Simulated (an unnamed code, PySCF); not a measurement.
Pair of molecules: H2O (SMILES O) (first 3 atoms) with H2O (SMILES O); geometry from B3LYP-D3(BJ)/def2-TZVP, rigid monomers moved along the line of their centres of mass till O1···H5 is 1.74 Å.
(charge 0, multiplicity 1):
```xyz
6

O     -0.092     0.246     0.605
H      0.778     0.273     0.192
H     -0.551    -0.498     0.199
O      0.249    -0.334     3.223
H      0.089    -0.057     2.306
H     -0.147     0.352     3.769
```

Quantity: the interaction energy.

Monomers are frozen at their geometry in the pair; levels with a basis set take the counterpoise correction.

Cores are frozen in the correlated methods. CBS(a, b) extrapolates the correlation energy as X⁻³ and adds the Hartree–Fock energy of set b.

The values were computed with the unnamed code with Gaussian orbitals; PySCF for the dispersion terms.

Costs are ratios of core time to PBE/def2-TZVPPD (roughly 1.5 s), for whole runs (searches for the state included, and forces where a run took them) on one shared machine, so rough; each difference counts from -187.8 meV (MP2/CBS(aug-cc-pVTZ, aug-cc-pVQZ) + ΔCCSD(T)/aug-cc-pVTZ, a level with limits of its own).

```
level                      basis functions  cost
-------------------------  ---------------  ----
PBE/def2-TZVPPD                        148    ×1
PBE-D3(BJ)/def2-TZVPPD                 148    ×1
B3LYP/def2-TZVPPD                      148    ×1
B3LYP-D3(BJ)/def2-TZVPPD               148    ×1
PBE0/def2-TZVPPD                       148    ×1
PBE0-D3(BJ)/def2-TZVPPD                148    ×1
r2SCAN-D3(BJ)/def2-TZVPPD              148    ×2
wB97X-V/def2-TZVPPD                    148    ×3
wB97M-V/def2-TZVPPD                    148    ×3
MP2/aug-cc-pVQZ                        344    ×4
CCSD(T)/aug-cc-pVDZ                     82    ×4
CCSD(T)/aug-cc-pVTZ                    184   ×50
```

**Question.** With a budget of 30 times the cost of PBE/def2-TZVPPD, which level comes closest?

**Answer.** PBE/def2-TZVPPD, at -1.7 meV; next is wB97X-V/def2-TZVPPD at 2.4 meV.

**Question.** What does the step from CCSD(T)/aug-cc-pVDZ to CCSD(T)/aug-cc-pVTZ cost and buy?

**Answer.** 82 to 184 functions, cost ×10 (rough); the difference goes from 48.5 to 16.9 meV.

Each difference (meV): PBE/def2-TZVPPD -1.7; PBE-D3(BJ)/def2-TZVPPD -21.9; B3LYP/def2-TZVPPD 24.0; B3LYP-D3(BJ)/def2-TZVPPD -7.4; PBE0/def2-TZVPPD -5.2; PBE0-D3(BJ)/def2-TZVPPD -22.3; r2SCAN-D3(BJ)/def2-TZVPPD -19.8; wB97X-V/def2-TZVPPD 2.4; wB97M-V/def2-TZVPPD 2.9; MP2/aug-cc-pVQZ 5.8; CCSD(T)/aug-cc-pVDZ 48.5; CCSD(T)/aug-cc-pVTZ 16.9.
